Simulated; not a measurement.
in.yaml

```yaml
crystal:
  periodic: [false, false, false]
  atoms:
    - {symbol: P, position_ang: [0.000000, 0.000000, 1.555575]}
    - {symbol: Ga, position_ang: [0.000000, 0.000000, -0.650327]}
    - {symbol: H, position_ang: [0.000000, -1.370553, -1.408428]}
    - {symbol: H, position_ang: [0.000000, 1.370553, -1.408428]}
basis:
  gaussian: {orbitals: def2-mTZVP}
total_charge: 1
magnetization: {spin_polarized: false, initial_magnetization: 1}
correlation: {method: afqmc, electrons: outside_noble_gas}
accuracy: high
scf: {lower_state_search: full}
output: {forces: true}
```

```sh
$ dft run in.yaml --threads 1 --pin off --events-out ev --progress --plain --max-ram 2393MiB
```

(1) One thing in this input was set wrong on purpose, beside settings that are merely unusual. What is the gravest fault, and what does the program do?

Results:

(1) A method name that the input doesn't accept. How the run ends: refused.
```
Error: YAML parse error: error: line 12 column 23: unknown variant `afqmc`, expected one of mp2, rpa, ccsd, ccsd_t, bccd, bccd_t, ccsdt, ccsdt_q, ccsdt_q_b, ccsdtq, fci, sc_nevpt2, fic_nevpt4_sd, fic_mrcisd_q, fic_mrcisd_q_relaxed
  --> <input>:12:23
   |
10 | total_charge: 1
11 | magnetization: {spin_polarized: false, initial_magnetization: 1}
12 | correlation: {method: afqmc, electrons: outside_noble_gas}
   |                       ^ unknown variant `afqmc`, expected one of mp2, rpa, ccsd, ccsd_t, bccd, bccd_t, ccsdt, ccsdt_q, ccsdt_q_b, ccsdtq, fci, sc_nevpt2, fic_nevpt4_sd, fic_mrcisd_q, fic_mrcisd_q_relaxed
13 | accuracy: high
14 | scf: {lower_state_search: full}
   |
```

Run time: the CCSD(T)/def2-mTZVP run behind this (4 atoms in its input) lasted 0.03 s of wall time on one thread of Arm Neoverse V2. The host was shared, and the program was a development build.
